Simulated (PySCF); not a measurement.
**[H2S2]+: levels of theory compared**

Aim: a comparison of 6 runs (U-wB97X-V/STO-3G, NEVPT2(13,10)/STO-3G, NEVPT2(3,3)/STO-3G, ROCCSD(T)/STO-3G, UCCSD(T)/STO-3G, FCI/STO-3G) of [H2S2]+. 

The calculation is run with PySCF 2.14.0.

8 further runs of the same task are left out: 8 set aside as unsound or not needed.

## 1. Starting point

[H2S2]+ has 4 atoms, charge +1, and is taken as a doublet. The shape is that of a GFN2-xTB optimisation. That shape belongs to the parent species and isn't relaxed for this state.

Bond lengths: S1–S2 2.045 Å, S1–H3 1.340 Å, S2–H4 1.340 Å. Angles: S1–S2–H4 98.2°, S2–S1–H3 98.1°.

## 2. The energy at U-wB97X-V/STO-3G (run 1)

start.xyz reads:

```xyz
4

S     -0.427380    -0.511820    -0.893940
S     -0.422510     0.717510     0.740680
H      0.706880    -0.077850    -1.459730
H      0.143010    -0.127830     1.612990
```

run.py reads:

```python
from pyscf import gto, dft

mol = gto.M(
    atom='start.xyz',
    verbose=3,
    max_memory=1860,
    basis='sto-3g',
    charge=1,
    spin=1,
)

mf = dft.UKS(mol, xc='wb97x-v')
mf.conv_tol = 1e-10
mf.grids.level = 5
mf.nlcgrids.level = 1
mf.kernel()
if not mf.converged:
    mf = mf.newton().run(mf.mo_coeff, mf.mo_occ)

energy = mf.e_tot
print('E(%s) = %.9f' % ('WB97X-V', energy))
```

Started as:

```console
$ OMP_NUM_THREADS=1 python run.py
```

The log of the run:

```text
WARN: HOMO -0.255720817697495 >= LUMO -0.255720817697496

converged SCF energy = -788.362729218497  <S^2> = 0.75052999  2S+1 = 2.0005299
E(WB97X-V) = -788.362729218
```

It took 22 s on 1 thread of Arm Neoverse V1, shared host; peak memory 0.21 GiB.

## 3. The energy at NEVPT2(13,10)/STO-3G (run 2)

job.py reads:

```python
import numpy
from pyscf import gto, scf, mp, mcscf, mrpt

system = gto.Mole()
system.atom = 'S -0.427380 -0.511820 -0.893940; S -0.422510 0.717510 0.740680; H 0.706880 -0.077850 -1.459730; H 0.143010 -0.127830 1.612990'
system.basis = 'sto-3g'
system.max_memory = 1860
system.spin = 1
system.verbose = 3
system.charge = 1
system.build()

hf = system.ROHF()
hf.conv_tol = 1e-10
hf.kernel()
if not hf.converged:
    hf = hf.newton().run(hf.mo_coeff, hf.mo_occ)

pt = mp.MP2(scf.addons.convert_to_uhf(hf)).run()
noons, natorbs = mcscf.addons.make_natural_orbitals(pt)
print('natural occupations', numpy.round(noons[:40], 4))
cas = mcscf.CASSCF(hf, 10, 13)
cas.fix_spin_(ss=0.75)
cas.natorb = True
cas.kernel(natorbs)
e_pt2 = mrpt.NEVPT(cas).kernel()
e_final = cas.e_tot + e_pt2
print('E(%s) = %.9f' % ('NEVPT2', e_final))
```

Started as:

```console
$ OMP_NUM_THREADS=1 python job.py
```

The log of the run:

```text
converged SCF energy = -787.231969456466
E(UMP2) = -787.30649702562  E_corr = -0.0745275691536938
E(SCS-UMP2) = -787.309852850422  E_corr = -0.0778833939554702
natural occupations [2.     2.     2.     2.     2.     2.     2.     2.     2.     2.
 1.9978 1.9966 1.9868 1.9862 1.9735 1.9581 1.025  0.0456 0.0156 0.0151]
CASSCF energy = -787.333579315841
CASCI E = -787.333579315841  E(CI) = -37.1924456989852  S^2 = 0.7500000
Sr    (-1)',   E = -0.00000000000000
Si    (+1)',   E = -0.00019538491608
Sijrs (0)  ,   E = 0.00000000000000
Sijr  (+1) ,   E = -0.00000000000000
Srsi  (-1) ,   E = -0.00000000000000
Srs   (-2) ,   E = 0.00000000000000
Sij   (+2) ,   E = -0.00087912810151
Sir   (0)' ,   E = -0.00000000000000
Nevpt2 Energy = -0.001074513017590
E(NEVPT2) = -787.334653829
```

It took 18 s on 1 thread of Arm Neoverse V1, shared host; peak memory 0.16 GiB.

Runs 3 to 5 aren't shown in full; the table further down has their settings and results.

## 4. The energy at FCI/STO-3G (run 6)

run.py reads:

```python
from pyscf import gto, scf, mcscf

system = gto.M(
    atom='S -0.427380 -0.511820 -0.893940; S -0.422510 0.717510 0.740680; H 0.706880 -0.077850 -1.459730; H 0.143010 -0.127830 1.612990',
    max_memory=1860,
    verbose=3,
    charge=1,
    spin=1,
    basis='sto-3g',
)

mf = scf.ROHF(system)
mf.conv_tol = 1e-10
mf.kernel()
if not mf.converged:
    mf = mf.newton().run(mf.mo_coeff, mf.mo_occ)

cas = mcscf.CASCI(mf, mf.mo_coeff.shape[-1] - 10, (system.nelec[0] - 10, system.nelec[1] - 10))  # full CI above the frozen core
cas.fix_spin_(ss=0.75)
cas.kernel()
energy = cas.e_tot
print('E(%s) = %.9f' % ('FCI', energy))
```

Started as:

```console
$ OMP_NUM_THREADS=1 python run.py
```

The log of the run:

```text
converged SCF energy = -787.231969456466
CASCI E = -787.333423955727  E(CI) = -37.1722143745383  S^2 = 0.7500000
E(FCI) = -787.333423956
```

It took 1.2 s on 1 thread of Arm Neoverse V1, shared host; peak memory 0.12 GiB.

## 5. Overview of the runs

| run | level | integration grid | nlc grid | energy (Eh) | wall time |
| --- | --- | --- | --- | --- | --- |
| 1 | U-wB97X-V/STO-3G | 5 | 1 | -788.362729 | 22 s |
| 2 | NEVPT2(13,10)/STO-3G | – | – | -787.334654 | 18 s |
| 3 | NEVPT2(3,3)/STO-3G | – | – | -787.312007 | 1.4 s |
| 4 | ROCCSD(T)/STO-3G | – | – | -787.332644 | 1.2 s |
| 5 | UCCSD(T)/STO-3G | – | – | -787.332663 | 1 s |
| 6 | FCI/STO-3G | – | – | -787.333424 | 1.2 s |

## 6. Summary of results

| quantity | value |
| --- | --- |
| run 6: total energy | -787.33342 Eh |
| run 6: correlation energy (10 core orbitals frozen) | -101.5 mEh |

Against full CI in this basis: ROCCSD(T) +0.8 mEh; UCCSD(T) +0.8 mEh. In runs 1, 2, 3, 4, 5, 6 the basis is minimal, so the values are rough. All runs together took 45 s, the longest 22 s.
